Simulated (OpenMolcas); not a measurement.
# A workflow on triplet NF3, part 2 of 2

OpenMolcas 26.06. Earlier steps stand in the parts before.

### 5 A single-point energy at SC-NEVPT2(2,2)/STO-3G (run 4)

mol.xyz

```xyz
4

F      0.623050    -0.000560     1.070480
N      0.341300    -0.071640    -0.257040
F     -0.635810    -1.014280    -0.318110
F     -0.328540     1.086490    -0.495330
```

step4.input

```
* F3N NEVPT2

&GATEWAY
 BasLib = $CurrDir
 Coord = mol.xyz
 Basis = STO-3G
 Group = NoSym

&SEWARD

&RASSCF
 FileOrb = $CurrDir/step2.RasOrb
 Spin = 3
 Nactel = 2 0 0
 Inactive = 16
 Ras2 = 2
 OrbListing = Nothing
 OrbAppear = Compact

&CASPT2
 SC-NEVPT2
 Frozen = 4
```

The basis set STO-3G is read from a file made from the Basis Set Exchange's data (not shown).

The run is started by

```sh
$ export MOLCAS_MEM=1860
$ pymolcas step4.input > step4.log
```

Output:

```text
--- Start Module: gateway ---

                                              &GATEWAY

                       available to each process: 1.9 GB of memory, 1 thread

 Basis Set     1 Label: F.STO-3G
 Basis set is read from library:.
 basistype.tbl is not found

 Basis Set     2 Label: N.STO-3G
 Basis set is read from library:.
 basistype.tbl is not found

 Basis Set     3 Label: F.STO-3G
 Basis set is read from library:.
 basistype.tbl is not found

++    Symmetry information:
      ---------------------

                    Character Table for C1

                             E
                    a        1  x, y, xy, Rz, z, xz, Ry, yz, Rx, I
--

++    Basis set information:
      ----------------------

      Basis set label: F.STO-3G.........

      Electronic valence basis set:
      ------------------
      Associated Effective Charge   9.000000 au
      Associated Actual Charge      9.000000 au
      Nuclear Model: Point charge

      Shell  nPrim  nBasis  Cartesian Spherical Contaminant
         s       6       2        X
         p       3       1        X

      Basis set label: N.STO-3G.........

      Electronic valence basis set:
      ------------------
      Associated Effective Charge   7.000000 au
      Associated Actual Charge      7.000000 au
      Nuclear Model: Point charge

      Shell  nPrim  nBasis  Cartesian Spherical Contaminant
         s       6       2        X
         p       3       1        X

      Basis set label: F.STO-3G.........

      Electronic valence basis set:
      ------------------
      Associated Effective Charge   9.000000 au
      Associated Actual Charge      9.000000 au
      Nuclear Model: Point charge

      Shell  nPrim  nBasis  Cartesian Spherical Contaminant
         s       6       2        X
         p       3       1        X
--

++    Molecular structure info:
      -------------------------

                    ************************************************
                    **** Cartesian Coordinates / bohr, angstrom ****
                    ************************************************

     Center  Label                x              y              z                     x              y              z
        1      F1               1.177394      -0.001058       2.022914              0.623050      -0.000560       1.070480
        2      N2               0.644964      -0.135380      -0.485735              0.341300      -0.071640      -0.257040
        3      F3              -1.201507      -1.916711      -0.601141             -0.635810      -1.014280      -0.318110
        4      F4              -0.620851       2.053169      -0.936038             -0.328540       1.086490      -0.495330

                    ***************************************
                    *    InterNuclear Distances / bohr    *
                    ***************************************

               1 F1            2 N2            3 F3            4 F4
    1 F1       0.000000
    2 N2       2.568043        0.000000
    3 F3       4.026731        2.568251        0.000000
    4 F4       4.026031        2.568035        4.026073        0.000000

                    *******************************************
                    *    InterNuclear Distances / angstrom    *
                    *******************************************

               1 F1            2 N2            3 F3            4 F4
    1 F1       0.000000
    2 N2       1.358950        0.000000
    3 F3       2.130854        1.359060        0.000000
    4 F4       2.130484        1.358945        2.130506        0.000000

                    **************************************
                    *    Valence Bond Angles / degree    *
                    **************************************
                          Atom centers                 Phi
                      1 F1       2 N2       3 F3       103.25
                      1 F1       2 N2       4 F4       103.23
                      3 F3       2 N2       4 F4       103.23
--

            Nuclear Potential Energy            133.94849326 au

--- Stop Module: gateway /rc=_RC_ALL_IS_WELL_ ---

--- Start Module: seward ---

                                              &SEWARD

                       available to each process: 1.9 GB of memory, 1 thread

               SEWARD will generate:
                  Multipole Moment integrals up to order  2
                  Kinetic Energy integrals
                  Nuclear Attraction integrals (point charge)
                  One-Electron Hamiltonian integrals
                  Velocity integrals
                  Orbital angular momentum around ( -0.0454   0.0095   0.0342 )
                  Velocity quadrupole around ( -0.0454   0.0095   0.0342 )
                  Two-Electron Repulsion integrals

                   Integrals are discarded if absolute value <: 1.00E-14
                   Integral cutoff threshold is set to       <: 1.00E-16

            Nuclear Potential Energy            133.94849326 au

      Basis set specifications :
      Symmetry species         a
      Basis functions           20

--- Stop Module: seward /rc=_RC_ALL_IS_WELL_ ---

--- Start Module: rasscf ---

                                              &RASSCF

                       available to each process: 1.9 GB of memory, 1 thread

      Header of the ONEINT file:
      --------------------------

      OrdInt status: non-squared

      Cartesian coordinates in angstrom:
      -----------------------------------------------------
      No.  Label        X            Y            Z
      -----------------------------------------------------
       1   F1         0.62305000  -0.00056000   1.07048000
       2   N2         0.34130000  -0.07164000  -0.25704000
       3   F3        -0.63581000  -1.01428000  -0.31811000
       4   F4        -0.32854000   1.08649000  -0.49533000
      -----------------------------------------------------
      Nuclear repulsion energy =  133.94849326

++    Wave function specifications:
      -----------------------------

      Number of closed shell electrons          32
      Number of electrons in active shells       2
      Max number of holes in RAS1 space          0
      Max nr of electrons in RAS3 space          0
      Number of inactive orbitals               16
      Number of active orbitals                  2
      Number of secondary orbitals               2
      Spin quantum number                      1.0
      State symmetry                             1
--

++    Orbital specifications:
      -----------------------

      Symmetry species                           1
                                                 a
      Frozen orbitals                            0
      Inactive orbitals                         16
      Active orbitals                            2
      RAS1 orbitals                              0
      RAS2 orbitals                              2
      RAS3 orbitals                              0
      Secondary orbitals                         2
      Deleted orbitals                           0
      Number of basis functions                 20
--

++    CI expansion specifications:
      ----------------------------

      Number of CSFs                             1
      Number of determinants                     1
      Number of root(s) required                 1
      Root chosen for geometry opt.              1
      CI root used                               1

      highest root included in the CI            1
      max. size of the explicit Hamiltonian      1
--

++    Optimization specifications:
      ----------------------------

      RASSCF algorithm: Conventional
      Maximum number of macro iterations       200
      Maximum number of SX iterations          100
      Threshold for RASSCF energy            1.000E-08
      Threshold for max MO rotation          1.000E-01
      Threshold for max BLB element          1.000E-04
      Level shift parameter                  5.000E-01
      Make Quasi-Newton update
--

      The MO-coefficients are taken from the file:
      step2.RasOrb
      Title: RASSCF average (pseudo-natural) orbitals

      Total molecular charge    0.00

      ************************************************************************************************************************
      *                                            Wave function control section                                             *
      ************************************************************************************************************************

                                         RASSCF iterations: Energy and convergence statistics
                                         ----------------------------------------------------

          iter iter root      energy       change     param      element    value   shift minimum  type update hh:mm:ss
 Nr of preliminary CI iterations:   1
        1   1    3    1  -347.45367721    0.00E+00   2.47E-06   16  20 1  5.27E-06   0.24   0.00    SX    NO    0:00:00
        2   1    3    1  -347.45367721   -7.50E-11   1.76E-06   16  20 1  2.81E-06   0.24   0.00    SX    NO    0:00:00
        3   1    3    1  -347.45367721   -2.92E-11  -1.29E-06   16  20 1  1.55E-06   0.24   0.00    SX    NO    0:00:00
        4   1    3    1  -347.45367721   -1.33E-11  -9.74E-07   16  20 1  8.74E-07   0.24   0.00    SX    NO    0:00:00
      Convergence after  4 iterations
        5   1    3    1  -347.45367721   -6.03E-12  -9.74E-07    8  17 1  5.23E-07   0.24   0.00    SX    NO    0:00:00

      ************************************************************************************************************************
                                                      Wave function printout:
                       occupation of active orbitals, and spin coupling of open shells (u,d: Spin up or down)
      ************************************************************************************************************************

      Note: transformation to natural orbitals
      has been made, which may change the order of the CSFs.

      printout of CI-coefficients larger than  0.05 for root  1
      energy=    -347.453677
      conf/sym  11     Coeff  Weight
             1  uu   1.00000 1.00000

      Natural orbitals and occupation numbers for root  1
      sym 1:   1.000000   1.000000

      ************************************************************************************************************************
      *                                                    Final results                                                     *
      ************************************************************************************************************************

++    Final optimization conditions:
      ------------------------------

      Average CI energy                            -347.45367721
      RASSCF energy for state  1                   -347.45367721
      Super-CI energy                                -0.00000000
      RASSCF energy change                           -0.00000000
      Max change in MO coefficients              -7.519E-07
      Max non-diagonal density matrix element    -9.744E-07
      Maximum BLB matrix element                  5.228E-07
      (orbital pair   8,  17 in symmetry   1)
      Norm of electronic gradient            1.285E-06
--

      Final state energy(ies):
      ------------------------

::    RASSCF root number  1 Total energy:   -347.45367721
      Von Neumann Entropy (Root   1) =  1.00000

      Mulliken population analysis for root number:  1
      -----------------------------------------------

++    Molecular charges:
      ------------------

      Mulliken charges per centre
      ---------------------------

                F1      N2      F3      F4
      Total    9.0851  6.9343  9.0852  8.8954

      N-E     -0.0851  0.0657 -0.0852  0.1046

      Total electronic charge=   34.000000

      Total            charge=   -0.000000
--

      Expectation values of various properties for root number:  1
      -----------------------------------------------------------

++    Molecular properties:
      ---------------------

      Charge (e):
                      =   -0.0000
      Dipole Moment (debye):
      Origin of the operator (angstrom)=   -0.0240    0.0050    0.0181
                   X= -4.9368E-01               Y=  7.5884E-01               Z= -1.0622E-01           Total=  9.1150E-01
      Quadrupole Moment (debye*angstrom):
      Origin of the operator (angstrom)=   -0.0240    0.0050    0.0181
                  XX= -1.7022E+01              XY= -4.4518E-01              XZ= -2.1417E-01              YY= -1.6714E+01
                  YZ= -2.5547E-01              ZZ= -1.7236E+01
      In traceless form (debye*angstrom)
                  XX= -4.6864E-02              XY= -6.6777E-01              XZ= -3.2126E-01              YY=  4.1501E-01
                  YZ= -3.8321E-01              ZZ= -3.6815E-01
--

      Mulliken spin population analysis for root number:  1
      ---------------------------------------------------

++    Molecular charges:
      ------------------

      Mulliken spin population per centre
      ---------------------------

                F1      N2      F3      F4
      Total    0.0430  0.8545  0.0430  1.0596

      Total electronic spin=    2.000000
--

      Average orbitals are written to the RASORB file
      Natural orbitals for root   1 are written to the RASORB.1 file
      Spin density orbitals for root   1 are written to the SPDORB.1 file

--- Stop Module: rasscf /rc=_RC_ALL_IS_WELL_ ---

--- Start Module: caspt2 ---

                                              &CASPT2

                       available to each process: 1.9 GB of memory, 1 thread

 ###############################################################################
 ###    WARNING: User changed nr of frozen orbitals.                         ###
 ###############################################################################

++    Wave function specifications:
      -----------------------------

      Number of closed shell electrons          24
      Number of electrons in active shells       2
      Max number of holes in RAS1 space          0
      Max number of electrons in RAS3 space      0
      Number of inactive orbitals               12
      Number of active orbitals                  2
      Number of secondary orbitals               2
      Spin quantum number                      1.0
      State symmetry                             1
      Number of CSFs                             1
      Number of CASSCF root(s) available         1
      NEVPT2 state passed to geometry opt.       1
      A file JOBMIX will be created
      This is a high spin open shell RHF reference function
--

++    Orbital specifications:
      -----------------------

      Symmetry species                           1
                                                 a
      Frozen orbitals                            4
      Inactive orbitals                         12
      Active orbitals                            2
      Secondary orbitals                         2
      Deleted orbitals                           0
      Number of basis functions                 20
--

++    NEVPT2 specifications:
      ----------------------

      Type of calculation                        SS-NEVPT2
      Internal contraction for energies          partially and strongly contracted
                                                 (PC-NEVPT2 and SC-NEVPT2)
      Denominator threshold for SC-NEVPT2        1.00E-09
      Fock operator                              state-specific
      0th-order Hamiltonian                      DYALL
      IPEA shift                                 0.00
      Real shift                                 0.00
      Imaginary shift                            0.00
      The input orbitals will be transformed to quasi-canonical
--

--------------------------------------------------------------------------------
 Estimated memory requirements:
  POLY3 :                   250042
  RHS:                      251139
  SIGMA :                   251248
  PRPCTL:                        0
 Available workspace:    232491845

++ NEVPT2 computation for group   1

********************************************************************************
 Multi-State initialization phase begins for group   1
--------------------------------------------------------------------------------
********************************************************************************
 Compute H0 matrices for state    1
--------------------------------------------------------------------------------
--------------------------------------------------------------------------------
 H0 matrices have been computed.

********************************************************************************
  NEVPT2 EQUATION SOLUTION
--------------------------------------------------------------------------------
 ###############################################################################
 ###    Location: AixRd                                                      ###
 ###    File: LUCIEX                                                         ###
 ###    Premature abort while reading buffer from disk                       ###
 ###    End of file reached                                                  ###
 ###############################################################################

--- Stop Module: caspt2 /rc=-6 ---

.########################.
.# Non-zero return code #.
.########################.

    Timing: Wall=0.93 User=0.65 System=0.28
```

It took 1.1 s on 1 thread of Intel Xeon 6975P-C (Granite Rapids), shared host; peak memory 0.37 GiB.

The job broke off with an error.

### 6 The energy at MRCI(2,2)/STO-3G (run 5)

mol.xyz is that of step 5.

step5.input

```
&gateway
baslib
$CurrDir
coord
mol.xyz
basis
STO-3G
group
NoSym
&seward
&rasscf
fileorb
$CurrDir/step2.RasOrb
spin
3
nactel
2 0 0
inactive
16
ras2
2
orblisting
Nothing
orbappear
Compact
&motra
lumorb
frozen
4
&guga
electrons
26
spin
3
inactive
12
active
2
ciall
1
&mrci
sdci
```

The basis set STO-3G is read from a file made from the Basis Set Exchange's data (not shown).

The run is started by

```sh
$ export MOLCAS_MEM=1860
$ pymolcas step5.input > step5.log
```

Output, cut to the lines that bear on the results:

```text
--- Start Module: gateway ---
[...]
--- Stop Module: gateway /rc=_RC_ALL_IS_WELL_ ---
[...]
      Basis functions           20
[...]
      Number of active orbitals                  2
[...]
      Spin quantum number                      1.0
[...]
      Active orbitals                            2
[...]
      Number of CSFs                             1
[...]
      Number of root(s) required                 1
[...]
      Convergence after  4 iterations
[...]
      printout of CI-coefficients larger than  0.05 for root  1
      energy=    -347.453677
      conf/sym  11     Coeff  Weight
             1  uu   1.00000 1.00000
      Natural orbitals and occupation numbers for root  1
      sym 1:   1.000000   1.000000
      ************************************************************************************************************************
      *                                                    Final results                                                     *
[...]
::    RASSCF root number  1 Total energy:   -347.45367721
[...]
      Dipole Moment (debye):
      Origin of the operator (angstrom)=   -0.0240    0.0050    0.0181
                   X= -4.9368E-01               Y=  7.5884E-01               Z= -1.0622E-01           Total=  9.1150E-01
      Quadrupole Moment (debye*angstrom):
[...]
      *** WARNING: Default frozen orbitals is overwritten by user input.
      *** Default values:   4
[...]
--- Start Module: guga ---
[...]
--- Stop Module: guga /rc=_RC_ALL_IS_WELL_ ---
--- Start Module: mrci ---
[...]
       (But an ACPF correction will be computed)
       USE THE DEFAULT ACPF G-VALUE GFAC=   7.6923076923076927E-002
[...]
                      CI ENERGY:  -347.57002878
[...]
                ACPF CORRECTION:    -0.01206115
[...]
      Total electronic charge=   34.000000
      Total            charge=   -0.000000
[...]
     ACPF CORRECTION:     -0.01206115
[...]
  CI State   1     Total energy:   -347.57002878     QDav:     -0.01318010     QACPF:     -0.01206115
[...]
--- Stop Module: mrci /rc=_RC_ALL_IS_WELL_ ---
[...]
```

It took 1.4 s on 1 thread of Intel Xeon 6975P-C (Granite Rapids), shared host; peak memory 0.37 GiB.

### 7 What came out

The summary covers parts 1 to 2.

```
                                                 quantity                value
                          run 1, UHF/STO-3G: total energy        -347.45616 Eh
                         run 1, UHF/STO-3G: dipole moment               0.79 D
    run 1, UHF/STO-3G: HOMO energy (highest over α and β)             -3.55 eV
     run 1, UHF/STO-3G: LUMO energy (lowest over α and β)              5.01 eV
                                  run 1, UHF/STO-3G: ⟨S²⟩                2.013
                  run 2, CASSCF(2,2)/STO-3G: total energy        -347.45368 Eh
run 2, CASSCF(2,2)/STO-3G: dipole moment (CASSCF density)               0.91 D
                  run 3, CASPT2(2,2)/STO-3G: total energy        -347.53941 Eh
run 3, CASPT2(2,2)/STO-3G: dipole moment (CASSCF density)               0.91 D
                    run 5, MRCI(2,2)/STO-3G: total energy        -347.57003 Eh
  run 5, MRCI(2,2)/STO-3G: dipole moment (CASSCF density)               0.91 D
                             run 4, SC-NEVPT2(2,2)/STO-3G  no result (crashed)
```

In words: Mulliken charges (run 2, CASSCF(2,2)/STO-3G) run from -0.09 on F3 to +0.10 on F4; they depend strongly on the basis. Mulliken charges (run 5, MRCI(2,2)/STO-3G) of the CASSCF density run from -0.09 on F3 to +0.10 on F4. 1 of the 5 runs did not end normally.
